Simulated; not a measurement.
Results of PBE (PAW) for fcc Sr.

A relaxed, unreconstructed slab of the (221) face has 18 atoms, two equal faces of 54.688 Å² each and an energy of -63793.3566 eV. A bulk cell of 18 atoms with the same orientation and in-plane k mesh has -63795.9902 eV. Energies are extrapolated to zero smearing.

Settings: plane-wave cutoff 500 eV, 6×14×1 k mesh (along the axes of the cell as run), Fermi–Dirac smearing 0.1 eV, scalar-relativistic PAW data made under PBE.

Worked out: γ = (E_slab − N E_bulk per atom)/2A = [-63793.3566 − 18 × (-63795.9902/18)]/(2 × 54.688) = 0.0241 eV/Å². With 16.022 J/m² per eV/Å² this is 0.39 J/m², or 1.32 eV per surface cell and face.
